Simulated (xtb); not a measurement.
# One shape, several levels: singlet CH5OSi+

Wanted: a comparison of 3 runs (GFN2-xTB, GFN0-xTB, GFN1-xTB) of singlet CH5OSi+. 

The calculation is run with xtb 6.7.1.

7 further runs of the same task are left out: 1 for a known fault of the program, 6 set aside as unsound or not needed.

**1. The system as given**

CH5OSi+ has 8 atoms, charge +1, and is taken as a singlet. As SMILES of the parent species, `C[SiH]O`. The shape is that of a PBE0-D4/def2-TZVP optimisation. This is one conformer, not always the lowest. That shape belongs to the parent species and isn't relaxed for this state.

Bond lengths: C1–Si2 1.864 Å, Si2–O3 1.657 Å, C1–H4 1.092 Å, C1–H5 1.092 Å, C1–H6 1.094 Å, Si2–H7 1.502 Å, O3–H8 0.958 Å. Angles: C1–Si2–O3 106.3°, C1–Si2–H7 111.0°, O3–Si2–H7 110.1°, Si2–C1–H4 111.0°, Si2–C1–H5 110.4°, Si2–C1–H6 110.1°, Si2–O3–H8 117.0°, H4–C1–H5 108.4°, H4–C1–H6 108.4°, H5–C1–H6 108.5°.

**2. Energy and forces at GFN2-xTB (run 1)**

coord reads:

```
$coord
     -1.300509518967      1.704155019188     -0.187838776788  c
      1.266683421337     -0.611137428704     -0.866250455528  si
      0.380212896275     -3.313823732144      0.443329748837  o
     -3.077607966566      1.113048687405     -1.052766424029  h
     -0.802566685129      3.565913197169     -0.927666554579  h
     -1.590393506485      1.864025849331      1.853254410420  h
      3.731453205686      0.251144601963      0.244530560527  h
      1.566393984702     -4.681229555923      0.388149745998  h
$end
```

The run is started by

```
xtb coord --chrg 1 --json --gfn 2 --grad --parallel 1 > run.log 2> xtb.err
```

Log:

```text
* xtb version 6.7.1
[...]
          :  # basis functions                  23          :
[...]
          :  # electrons                        18          :
[...]
          :  Hamiltonian                  GFN2-xTB          :
[...]
          :  net charge                          1          :
          :  unpaired electrons                  0          :
[...]
   *** convergence criteria satisfied after 13 iterations ***
[...]
         ::                     SUMMARY                     ::
         :::::::::::::::::::::::::::::::::::::::::::::::::::::
         :: total energy             -10.060279091280 Eh    ::
         :: gradient norm              0.098571657349 Eh/a0 ::
         :: HOMO-LUMO gap              3.207925995135 eV    ::
         ::.................................................::
         :: SCC energy               -10.159261708314 Eh    ::
         :: -> isotropic ES            0.129466414142 Eh    ::
         :: -> anisotropic ES         -0.010070236578 Eh    ::
         :: -> anisotropic XC         -0.001034576523 Eh    ::
         :: -> dispersion             -0.002582982162 Eh    ::
         :: repulsion energy           0.098982617034 Eh    ::
         :: add. restraining           0.000000000000 Eh    ::
         :: total charge               1.000000000000 e     ::
         :::::::::::::::::::::::::::::::::::::::::::::::::::::
[...]
         9        2.0000           -0.6394637             -17.4007 (HOMO)
        10                         -0.5215746             -14.1928 (LUMO)
[...]
          | TOTAL ENERGY              -10.060279091280 Eh   |
          | GRADIENT NORM               0.098571657349 Eh/α |
          | HOMO-LUMO GAP               3.207925995135 eV   |
           -------------------------------------------------
[...]
```

Standard error:

```text
normal termination of xtb
```

It took 0.039 s on 1 thread of Intel Xeon Platinum 8559C (Emerald Rapids), shared host.

**3. Energy and gradient at GFN0-xTB (run 2)**

detailed.inp reads:

```
$chrg 1
$spin 0
$end
```

start.xyz reads:

```xyz
8

C     -0.68820     0.90180    -0.09940
Si     0.67030    -0.32340    -0.45840
O      0.20120    -1.75360     0.23460
H     -1.62860     0.58900    -0.55710
H     -0.42470     1.88700    -0.49090
H     -0.84160     0.98640     0.98070
H      1.97460     0.13290     0.12940
H      0.82890    -2.47720     0.20540
```

The run is started by

```
xtb start.xyz --grad --json --gfn 0 --input detailed.inp -P 1 > run.log 2> xtb.err
```

Log:

```text
* xtb version 6.7.1
[...]
          :  # basis functions                  28          :
[...]
          :  # electrons                        18          :
[...]
 Zeroth order Hamiltonian       ...        0 min,  0.000 sec ( 11.134%)
[...]
         ::                     SUMMARY                     ::
         :::::::::::::::::::::::::::::::::::::::::::::::::::::
         :: total energy              -8.221026052789 Eh    ::
         :: gradient norm              0.065258720925 Eh/a0 ::
         :: HOMO-LUMO gap              3.216984433327 eV    ::
         ::.................................................::
         :: H0 energy                 -9.613526398224 Eh    ::
         :: repulsion energy           0.109025660365 Eh    ::
         :: electrostat energy         1.284581771764 Eh    ::
         :: -> Gsolv                   0.000000000000 Eh    ::
         ::    -> Gsasa                0.000000000000 Eh    ::
         ::    -> Gshift               0.000000000000 Eh    ::
         :: dispersion energy         -0.001107086694 Eh    ::
         :: short-range corr.         -0.000000000000 Eh    ::
         :: add. restraining           0.000000000000 Eh    ::
         :: total charge               1.000000000000 e     ::
         :::::::::::::::::::::::::::::::::::::::::::::::::::::
[...]
         9        2.0000           -0.4406369             -11.9903 (HOMO)
        10                         -0.3224149              -8.7734 (LUMO)
[...]
          | TOTAL ENERGY               -8.221026052789 Eh   |
          | GRADIENT NORM               0.065258720925 Eh/α |
          | HOMO-LUMO GAP               3.216984433327 eV   |
           -------------------------------------------------
[...]
```

Standard error:

```text
normal termination of xtb
```

It took 0.034 s on 1 thread of Intel Xeon Platinum 8559C (Emerald Rapids), shared host.

**4. Energy and forces at GFN1-xTB (run 3)**

coord is that of step 2.

The run is started by

```
xtb --json --gfn 1 --grad --chrg 1 -u 0 -- coord | tee out.txt
```

Log:

```text
* xtb version 6.7.1
[...]
          :  # basis functions                  28          :
[...]
          :  # electrons                        18          :
[...]
          :  Hamiltonian                  GFN1-xTB          :
[...]
          :  net charge                          1          :
          :  unpaired electrons                  0          :
[...]
   *** convergence criteria satisfied after 11 iterations ***
[...]
         ::                     SUMMARY                     ::
         :::::::::::::::::::::::::::::::::::::::::::::::::::::
         :: total energy             -10.933836740453 Eh    ::
         :: gradient norm              0.084606110428 Eh/a0 ::
         :: HOMO-LUMO gap              3.173846627122 eV    ::
         ::.................................................::
         :: SCC energy               -11.033977168306 Eh    ::
         :: -> electrostatic           0.119910260590 Eh    ::
         :: repulsion energy           0.102064659273 Eh    ::
         :: dispersion energy         -0.001924231420 Eh    ::
         :: halogen bond corr.         0.000000000000 Eh    ::
         :: add. restraining           0.000000000000 Eh    ::
         :: total charge               1.000000000000 e     ::
         :::::::::::::::::::::::::::::::::::::::::::::::::::::
[...]
         9        2.0000           -0.6567931             -17.8723 (HOMO)
        10                         -0.5401564             -14.6984 (LUMO)
[...]
          | TOTAL ENERGY              -10.933836740453 Eh   |
          | GRADIENT NORM               0.084606110428 Eh/α |
          | HOMO-LUMO GAP               3.173846627122 eV   |
           -------------------------------------------------
[...]
```

Standard error:

```text
normal termination of xtb
```

Wall time 0.047 s (1 thread of Intel Xeon Platinum 8559C (Emerald Rapids), shared host).

**5. Overview of the runs**

```
run     level  energy (Eh)  HOMO energy (eV)  LUMO energy (eV)  HOMO–LUMO gap (eV)  wall time
  1  GFN2-xTB   -10.060279            -17.40            -14.19                3.21    0.039 s
  2  GFN0-xTB    -8.221026            -11.99             -8.77                3.22    0.034 s
  3  GFN1-xTB   -10.933837            -17.87            -14.70                3.17    0.047 s
```

**6. Results**

```
                       quantity         value
            run 3: total energy  -10.93384 Eh
             run 3: HOMO energy     -17.87 eV
             run 3: LUMO energy     -14.70 eV
           run 3: HOMO–LUMO gap       3.17 eV
       run 3: dispersion energy  -5.05 kJ/mol
run 3: largest force on an atom    2.915 eV/Å
```

What this shows: The HOMO–LUMO gap runs from 3.17 eV (GFN1-xTB) to 3.22 eV (GFN0-xTB). Force-field and semi-empirical energies have zeros of their own, so their totals don't compare. All runs together took 0.12 s, the longest 0.047 s.
